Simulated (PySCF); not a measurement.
## Structure revision by computed shifts

A compound C3H7N gives the data below (simulated from a calculation) and was assigned the structure `NC1CC1`.

¹³C{¹H} NMR (computed): δ 52.6 (CH2, 2C), 24.5 (CH2).

¹H NMR (300 MHz, computed): δ 3.62 (m, 4H), 2.14 (m, 2H), 0.55 (br s, 1H).

Theoretical values (PySCF 2.14.0 with density-fitted response routines): B97-2/pcSseg-2 with gauge-including orbitals, PBE0-D3(BJ)/def2-TZVP structure. A single conformation, one averaged value for each set of equivalent atoms, isolated molecule, no relativistic terms.

Scale: ¹H, ¹³C against TMS (reference shieldings calculated alike).

(1) Compare with the shifts computed for the proposed structure, pairing carbons in order of shift.

(2) Which isomer fits?

Answers

(1) Structure with atom numbers: `[NH2:1][CH:2]1[CH2:3][CH2:4]1`. Each H is labelled by its parent atom.

| atom | computed for proposal | given list | difference |
| --- | --- | --- | --- |
| C2 | 28.9 | 52.6 | -23.7 |
| C3 | 10.9 | 52.6 | -41.7 |
| C4 | 10.9 | 24.5 | -13.6 |

The rms difference is 28.8 ppm and the largest -41.7 ppm at C3 (three-membered-ring carbon). The carbon types in order of shift don't match either: CH, CH2, CH2 for the proposal against CH2, CH2, CH2 in the data. The proposal doesn't fit.

(2) Azetidine (C1CCN1).

1. Carbon types of the structure: 3 × CH2, leaving 1 H on heteroatoms.
2. δC 52.6: sp3 CH2 bonded to N; pulled downfield by the heteroatom.
3. δC 24.5: sp3 CH2 in a ring; aliphatic region, no heteroatom directly attached.
4. δH 3.62: hydrogen on an sp3 CH2 bonded to N; its carbon carries N, hence the downfield position.
5. δH 0.55: hydrogen on an amine nitrogen; labile proton, position sensitive to the medium.

Other isomers checked: C=CCN (rms 71.7 ppm).

The shifts were computed for this structure.

OH/NH shifts are gas-phase values; hydrogen bonding in solution moves them, usually downfield. Shifts are as computed. Against solution values, carbons near 30 ppm lie about +3 ppm off and those near 130 ppm about +7 ppm. Of 1211 compounds with measured shifts, 218 miss one by over three times the rms of a fit or turn the order of signals round; such compounds aren't used in these exercises. Multiplicities follow the n + 1 count of equivalent neighbours, as no J values were calculated; m marks all less simple cases, F and P coupling included.

Cost: 3 timed runs behind this (B97-2/pcSseg-2 NMR shielding; inputs of 11 atoms) took 14 to 31 s of wall time each, on one thread of various Arm Neoverse and Intel Xeon processors. The hosts were shared with other jobs, which can slow a run.
